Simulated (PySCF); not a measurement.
**AlH3O (AlH2(OH)) at HF/pcseg-1 (density fitting, max memory mb 1860)**

What is the electrostatic solvation energy at fixed shape (IEF-PCM, acetonitrile) of AlH3O (AlH2(OH)) at HF/pcseg-1 (density fitting, max memory mb 1860)? The job is set up through a Python script.

The calculation is run with PySCF 2.14.0.

## (1) The structure to begin with

The species is AlH3O (5 atoms), typed as a singlet with charge 0. SMILES: `[H][Al]([H])[OH]`. Geometry: a GFN2-xTB relaxation, a rough one for these elements and not checked as a minimum.

Bond lengths: Al1–O4 1.636 Å, Al1–H2 1.532 Å, Al1–H3 1.531 Å, O4–H5 0.949 Å. Angles: Al1–O4–H5 179.6°, H2–Al1–O4 120.0°, H3–Al1–O4 120.0°, H2–Al1–H3 120.0°.

## (2) The energy at HF/pcseg-1 (density fitting, max memory mb 1860)

File mol.xyz:

```xyz
5
AlH3O
Al     0.271770     0.451120    -0.109270
H      1.798980     0.417230    -0.221380
H     -0.481020     1.769010    -0.311810
O     -0.555450    -0.920030     0.226660
H     -1.034280    -1.717330     0.415800
```

File calc.py:

```python
from pyscf import gto, scf

mol = gto.M(
    atom='mol.xyz',
    max_memory=1860,
    verbose=3,
    basis='pcseg-1',
)

mf = scf.RHF(mol)
mf = mf.density_fit()
mf.kernel()

e_final = mf.e_tot
print('E(%s) = %.9f' % ('HF', e_final))
mf.analyze()
```

Started as:

```bash
$ OMP_NUM_THREADS=1 python calc.py
```

What it wrote:

```text
WARN: Even tempered Gaussians are generated as DF auxbasis for  O Al H

converged SCF energy = -318.518454714794
E(HF) = -318.518454715
**** MO energy ****
MO #1   energy= -58.4442422952643  occ= 2
MO #2   energy= -20.5155529484514  occ= 2
MO #3   energy= -4.88202997540023  occ= 2
MO #4   energy= -3.20592694034596  occ= 2
MO #5   energy= -3.20505095746495  occ= 2
MO #6   energy= -3.20235945827034  occ= 2
MO #7   energy= -1.3102164704295   occ= 2
MO #8   energy= -0.728661822079368 occ= 2
MO #9   energy= -0.51780196665409  occ= 2
MO #10  energy= -0.517313331212471 occ= 2
MO #11  energy= -0.507234792608621 occ= 2
MO #12  energy= -0.416055518197352 occ= 2
MO #13  energy= 0.0616984101334586 occ= 0
MO #14  energy= 0.111557451881554  occ= 0
MO #15  energy= 0.146433876156805  occ= 0
MO #16  energy= 0.147879300788649  occ= 0
MO #17  energy= 0.214181185531159  occ= 0
MO #18  energy= 0.266643891921355  occ= 0
MO #19  energy= 0.284608577108901  occ= 0
MO #20  energy= 0.371442039791817  occ= 0
MO #21  energy= 0.42626858846933   occ= 0
MO #22  energy= 0.672587514097909  occ= 0
MO #23  energy= 0.676703550201649  occ= 0
MO #24  energy= 0.772144130824588  occ= 0
MO #25  energy= 0.833978209721886  occ= 0
MO #26  energy= 0.844552723504594  occ= 0
MO #27  energy= 1.04263708771447   occ= 0
MO #28  energy= 1.15394571700892   occ= 0
MO #29  energy= 1.1825325010701    occ= 0
MO #30  energy= 1.21065213657825   occ= 0
MO #31  energy= 1.32635892693025   occ= 0
MO #32  energy= 1.47870147554252   occ= 0
MO #33  energy= 1.95878339140322   occ= 0
MO #34  energy= 2.0044224967004    occ= 0
MO #35  energy= 2.05638616787272   occ= 0
MO #36  energy= 2.21865244572232   occ= 0
MO #37  energy= 2.24215729610319   occ= 0
MO #38  energy= 2.25679934220694   occ= 0
MO #39  energy= 2.35709725047793   occ= 0
MO #40  energy= 2.52326511265754   occ= 0
MO #41  energy= 2.54562529566849   occ= 0
MO #42  energy= 2.69366467790759   occ= 0
MO #43  energy= 2.75999538672071   occ= 0
MO #44  energy= 2.88779054900829   occ= 0
MO #45  energy= 3.1155494734208    occ= 0
MO #46  energy= 3.18443741612846   occ= 0
MO #47  energy= 4.03992065997589   occ= 0
 ** Mulliken atomic charges  **
charge of    0Al =      0.88480
charge of    1H =     -0.20575
charge of    2H =     -0.20579
charge of    3O =     -0.83264
charge of    4H =      0.35939
Dipole moment(X, Y, Z, Debye): -0.55602, -0.92938,  0.21570
```

It took 1.4 s on 1 thread of AMD EPYC, shared host; peak memory 0.12 GiB.

## (3) A single-point energy at HF/pcseg-1 (density fitting, IEF-PCM acetonitrile, max memory mb 1860)

File geometry.xyz:

```xyz
5

Al     0.271770     0.451120    -0.109270
H      1.798980     0.417230    -0.221380
H     -0.481020     1.769010    -0.311810
O     -0.555450    -0.920030     0.226660
H     -1.034280    -1.717330     0.415800
```

File input.py:

```python
from pyscf import gto, scf, solvent

system = gto.M(
    atom='geometry.xyz',
    spin=0,
    max_memory=1860,
    basis='pcseg-1',
    verbose=3,
)

mf = scf.RHF(system)
mf = mf.density_fit()
mf = mf.PCM()
mf.with_solvent.method = 'IEF-PCM'
mf.with_solvent.eps = 35.688
mf.kernel()

etot = mf.e_tot
print(f'total energy: {etot:.8f} hartree')
dip = mf.dip_moment()
pop, q = mf.mulliken_pop()
```

Started as:

```bash
$ OMP_NUM_THREADS=1 python input.py
```

What it wrote:

```text
WARN: PCM is an experimental feature. It is still in testing.
Features and APIs may be changed in the future.

WARN: Even tempered Gaussians are generated as DF auxbasis for  H O Al

converged SCF energy = -318.528037562626
total energy: -318.52803756 hartree
Dipole moment(X, Y, Z, Debye): -0.64498, -1.07793,  0.25037
 ** Mulliken pop  **
pop of  0 Al 1s           1.99990
pop of  0 Al 2s           2.00104
pop of  0 Al 3s           0.61594
pop of  0 Al 4s           0.02801
pop of  0 Al 2px          2.00019
pop of  0 Al 2py          2.00001
pop of  0 Al 2pz          1.99684
pop of  0 Al 3px          0.50755
pop of  0 Al 3py          0.36904
pop of  0 Al 3pz          0.07835
pop of  0 Al 4px         -0.01443
pop of  0 Al 4py         -0.01322
pop of  0 Al 4pz          0.01184
pop of  0 Al 3dxy         0.05887
pop of  0 Al 3dyz         0.02176
pop of  0 Al 3dz^2        0.01659
pop of  0 Al 3dxz         0.00981
pop of  0 Al 3dx2-y2      0.07292
pop of  1 H 1s            0.77834
pop of  1 H 2s            0.56166
pop of  1 H 2px           0.00487
pop of  1 H 2py           0.00003
pop of  1 H 2pz           0.00004
pop of  2 H 1s            0.77852
pop of  2 H 2s            0.56138
pop of  2 H 2px           0.00119
pop of  2 H 2py           0.00366
pop of  2 H 2pz           0.00010
pop of  3 O 1s            1.99601
pop of  3 O 2s            0.84424
pop of  3 O 3s            0.90822
pop of  3 O 2px           1.02508
pop of  3 O 2py           0.93407
pop of  3 O 2pz           1.03597
pop of  3 O 3px           0.71940
pop of  3 O 3py           0.53275
pop of  3 O 3pz           0.82345
pop of  3 O 3dxy          0.00134
pop of  3 O 3dyz          0.00036
pop of  3 O 3dz^2         0.00051
pop of  3 O 3dxz          0.00014
pop of  3 O 3dx2-y2       0.00060
pop of  4 H 1s            0.65506
pop of  4 H 2s            0.01098
pop of  4 H 2px           0.01865
pop of  4 H 2py           0.02980
pop of  4 H 2pz           0.01257
 ** Mulliken atomic charges  **
charge of    0Al =      1.23899
charge of    1H =     -0.34495
charge of    2H =     -0.34485
charge of    3O =     -0.82214
charge of    4H =      0.27295
```

Wall time 7.2 s (1 thread of AMD EPYC, shared host); peak memory 0.2 GiB.

## (4) Outcome

At HF/pcseg-1 (density fitting, max memory mb 1860):

```
                                         quantity          value
                          gas phase: total energy  -318.51845 Eh
                         gas phase: dipole moment         1.10 D
                           gas phase: HOMO energy      -11.32 eV
                           gas phase: LUMO energy        1.68 eV
                         gas phase: HOMO–LUMO gap       13.00 eV
              IEF-PCM, acetonitrile: total energy  -318.52804 Eh
             IEF-PCM, acetonitrile: dipole moment         1.28 D
               IEF-PCM, acetonitrile: HOMO energy      -11.44 eV
               IEF-PCM, acetonitrile: LUMO energy        2.04 eV
             IEF-PCM, acetonitrile: HOMO–LUMO gap       13.48 eV
IEF-PCM, acetonitrile: solvent term in the energy   -26.6 kJ/mol
 energy change from gas to solvent at fixed shape      -0.261 eV
```

What this shows: The solvent model (IEF-PCM, acetonitrile) lowers the energy by 0.26 eV (−6.0 kcal/mol) at the same shape. It holds the electrostatic part alone, without cavity or dispersion terms. 
